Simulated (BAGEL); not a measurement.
**BHSCl (SMILES S[B]Cl) at 3 levels**

Aim: a comparison of 3 runs (UHF/STO-3G, UHF/3-21G, UHF/def2-SVP) of BHSCl. 

The results are computed with BAGEL 1.2.2.

5 further runs of the same task are left out: 5 set aside as unsound or not needed.

### Step 1. The molecule

BHSCl has 4 atoms, charge 0, and is taken as a doublet. SMILES: `S[B]Cl`. Geometry: relaxed at PBE0-D4/def2-TZVP.

Bond lengths: S1–B2 1.766 Å, B2–Cl3 1.722 Å, S1–H4 1.344 Å. Angles: S1–B2–Cl3 124.8°, B2–S1–H4 96.3°.

### Step 2. The energy at UHF/STO-3G (density fitting with qzvpp-jkfit) (run 1)

The input, calc.json:

```json
{ "bagel": [

{
  "title": "molecule",
  "basis": "sto-3g",
  "df_basis": "qzvpp-jkfit",
  "geometry": [
    { "atom": "S", "xyz": [  1.07034088, -1.49118288,  1.00420046 ] },
    { "atom": "B", "xyz": [ -0.56616195,  0.89894272, -0.65346729 ] },
    { "atom": "Cl", "xyz": [ -3.80609739,  1.16407129, -0.80747997 ] },
    { "atom": "H", "xyz": [  3.40698723, -0.68578161,  0.41838536 ] }
  ]
},
{
  "title": "uhf",
  "nopen": 1
},
{
  "title": "print",
  "file": "orbitals.molden",
  "orbitals": "true"
}

]}
```

Launch:

```console
BAGEL_NUM_THREADS=1 BAGEL calc.json > calc.out
```

The program printed:

```text
* using 1 threads per process

  ===============================================================
  ===============================================================

  *** Geometry ***

  { "atom" : "S", "xyz" : [      1.070341,     -1.491183,      1.004200 ] },
  { "atom" : "B", "xyz" : [     -0.566162,      0.898943,     -0.653467 ] },
  { "atom" : "Cl", "xyz" : [     -3.806097,      1.164071,     -0.807480 ] },
  { "atom" : "H", "xyz" : [      3.406987,     -0.685782,      0.418385 ] },

  Number of auxiliary basis functions:      349

  Since a DF basis is specified, we compute 2- and 3-index integrals:
    o Being stored without compression. Storage requirement is 0.002 GB

  Number of basis functions:       24
  Number of electrons      :       39

    * METHOD: MOLECULE                             0.06

  *** Open-shell HF ***

  === Nuclear Repulsion ===
   106.3450802814

      * DIIS with orbital gradients will be used.

  === UHF iteration (sto-3g) ===
      0       -872.63297276          0.02681274           0.01
      1       -872.69237115          0.00865488           0.01
      2       -872.70159623          0.00377583           0.01
      3       -872.70343409          0.00164554           0.01
      4       -872.70437315          0.00021781           0.01
      5       -872.70445364          0.00008945           0.01
      6       -872.70447522          0.00003014           0.01
      7       -872.70447880          0.00001084           0.01
      8       -872.70447927          0.00000346           0.01
      9       -872.70447933          0.00000077           0.01
     10       -872.70447933          0.00000037           0.01
     11       -872.70447934          0.00000015           0.01
     12       -872.70447934          0.00000007           0.01
     13       -872.70447934          0.00000003           0.01
     14       -872.70447934          0.00000001           0.01
     15       -872.70447934          0.00000000           0.01
    * SCF iteration converged.

    * S^2 (UHF) is 0.7574

    * Permanent dipole moment:
           (   -0.974724,     0.006045,     0.005221) a.u.

    * METHOD: UHF                                  0.18

    * METHOD: PRINT                                0.00

  ===============================================================
```

It took 0.42 s on 1 thread of AMD EPYC 9R45 (Zen 5), shared host.

### Step 3. A single-point energy at UHF/3-21G (density fitting with qzvpp-jkfit) (run 2)

The input, input.json:

```json
{ "bagel" : [

{
  "title" : "molecule",
  "basis" : "3-21g",
  "df_basis" : "qzvpp-jkfit",
  "geometry" : [
    { "atom" : "S", "xyz" : [  1.07034088, -1.49118288,  1.00420046 ] },
    { "atom" : "B", "xyz" : [ -0.56616195,  0.89894272, -0.65346729 ] },
    { "atom" : "Cl", "xyz" : [ -3.80609739,  1.16407129, -0.80747997 ] },
    { "atom" : "H", "xyz" : [  3.40698723, -0.68578161,  0.41838536 ] }
  ]
},
{ "title" : "uhf", "nopen" : 1 },
{ "title" : "print", "file" : "orbitals.molden", "orbitals" : true }

]}
```

Launch:

```console
BAGEL_NUM_THREADS=1 BAGEL input.json > input.out
```

The program printed:

```text
* using 1 threads per process

  ===============================================================
  ===============================================================

  *** Geometry ***

  { "atom" : "S", "xyz" : [      1.070341,     -1.491183,      1.004200 ] },
  { "atom" : "B", "xyz" : [     -0.566162,      0.898943,     -0.653467 ] },
  { "atom" : "Cl", "xyz" : [     -3.806097,      1.164071,     -0.807480 ] },
  { "atom" : "H", "xyz" : [      3.406987,     -0.685782,      0.418385 ] },

  Number of auxiliary basis functions:      349

  Since a DF basis is specified, we compute 2- and 3-index integrals:
    o Being stored without compression. Storage requirement is 0.004 GB

  Number of basis functions:       37
  Number of electrons      :       39

    * METHOD: MOLECULE                             0.06

  *** Open-shell HF ***

  === Nuclear Repulsion ===
   106.3450802814

      * DIIS with orbital gradients will be used.

  === UHF iteration (3-21g) ===
      0       -877.90232718          0.02669936           0.02
      1       -877.95532304          0.01097887           0.02
      2       -877.96475265          0.00453895           0.02
      3       -877.96683090          0.00174604           0.02
      4       -877.96775977          0.00026553           0.02
      5       -877.96784145          0.00008678           0.02
      6       -877.96785902          0.00003558           0.02
      7       -877.96786425          0.00001700           0.02
      8       -877.96786579          0.00000531           0.02
      9       -877.96786594          0.00000199           0.02
     10       -877.96786596          0.00000077           0.02
     11       -877.96786597          0.00000030           0.02
     12       -877.96786597          0.00000018           0.02
     13       -877.96786597          0.00000010           0.02
     14       -877.96786597          0.00000004           0.02
     15       -877.96786597          0.00000002           0.02
     16       -877.96786597          0.00000001           0.02
     17       -877.96786597          0.00000001           0.02
    * SCF iteration converged.

    * S^2 (UHF) is 0.7563

    * Permanent dipole moment:
           (   -0.810167,    -0.124134,     0.094688) a.u.

    * METHOD: UHF                                  0.34

    * METHOD: PRINT                                0.00

  ===============================================================
```

Wall time 0.58 s (1 thread of AMD EPYC 9R45 (Zen 5), shared host).

### Step 4. The energy at UHF/def2-SVP (density fitting with qzvpp-jkfit) (run 3)

The input, hf.json:

```json
{ "bagel": [

{
  "title": "molecule",
  "basis": "svp",
  "df_basis": "qzvpp-jkfit",
  "geometry": [
    { "atom": "S", "xyz": [  1.07034088, -1.49118288,  1.00420046 ] },
    { "atom": "B", "xyz": [ -0.56616195,  0.89894272, -0.65346729 ] },
    { "atom": "Cl", "xyz": [ -3.80609739,  1.16407129, -0.80747997 ] },
    { "atom": "H", "xyz": [  3.40698723, -0.68578161,  0.41838536 ] }
  ]
},
{ "title": "uhf", "nopen": 1 },
{ "title": "print", "file": "orbitals.molden", "orbitals": true }

]}
```

Launch:

```console
BAGEL_NUM_THREADS=1 BAGEL hf.json > hf.out
```

The program printed:

```text
* using 1 threads per process

  ===============================================================
  ===============================================================

  *** Geometry ***

  { "atom" : "S", "xyz" : [      1.070341,     -1.491183,      1.004200 ] },
  { "atom" : "B", "xyz" : [     -0.566162,      0.898943,     -0.653467 ] },
  { "atom" : "Cl", "xyz" : [     -3.806097,      1.164071,     -0.807480 ] },
  { "atom" : "H", "xyz" : [      3.406987,     -0.685782,      0.418385 ] },

  Number of auxiliary basis functions:      349

  Since a DF basis is specified, we compute 2- and 3-index integrals:
    o Being stored without compression. Storage requirement is 0.008 GB

  Number of basis functions:       55
  Number of electrons      :       39

    * METHOD: MOLECULE                             0.07

  *** Open-shell HF ***

  === Nuclear Repulsion ===
   106.3450802814

      * DIIS with orbital gradients will be used.

  === UHF iteration (svp) ===
      0       -881.96313122          0.01600286           0.03
      1       -882.00787973          0.00607112           0.03
      2       -882.01563938          0.00257938           0.03
      3       -882.01753225          0.00114401           0.03
      4       -882.01805076          0.00030617           0.03
      5       -882.01812885          0.00012949           0.03
      6       -882.01816014          0.00003437           0.03
      7       -882.01816544          0.00001664           0.03
      8       -882.01816765          0.00000464           0.03
      9       -882.01816787          0.00000205           0.03
     10       -882.01816792          0.00000090           0.03
     11       -882.01816793          0.00000042           0.03
     12       -882.01816793          0.00000020           0.03
     13       -882.01816793          0.00000008           0.03
     14       -882.01816793          0.00000005           0.03
     15       -882.01816793          0.00000002           0.03
     16       -882.01816793          0.00000001           0.03
    * SCF iteration converged.

    * S^2 (UHF) is 0.7566

    * Permanent dipole moment:
           (   -0.516025,    -0.003712,     0.007531) a.u.

    * METHOD: UHF                                  0.52

    * METHOD: PRINT                                0.00

  ===============================================================
```

It took 0.78 s on 1 thread of AMD EPYC 9R45 (Zen 5), shared host.

### Step 5. Overview of the runs

```
run                                            level  energy (Eh)  dipole moment (D)   ⟨S²⟩  wall time
  1    UHF/STO-3G (density fitting with qzvpp-jkfit)  -872.704479               2.48  0.757     0.42 s
  2     UHF/3-21G (density fitting with qzvpp-jkfit)  -877.967866               2.10  0.756     0.58 s
  3  UHF/def2-SVP (density fitting with qzvpp-jkfit)  -882.018168               1.31  0.757     0.78 s
```

### Step 6. What came out

```
            quantity          value
 run 3: total energy  -882.01817 Eh
run 3: dipole moment         1.31 D
         run 3: ⟨S²⟩          0.757
```

The dipole moment (its size) runs from 1.31 D (UHF/def2-SVP) to 2.48 D (UHF/STO-3G). In run 1 the basis is minimal, so the values are rough. All runs together took 1.8 s, the longest 0.78 s.
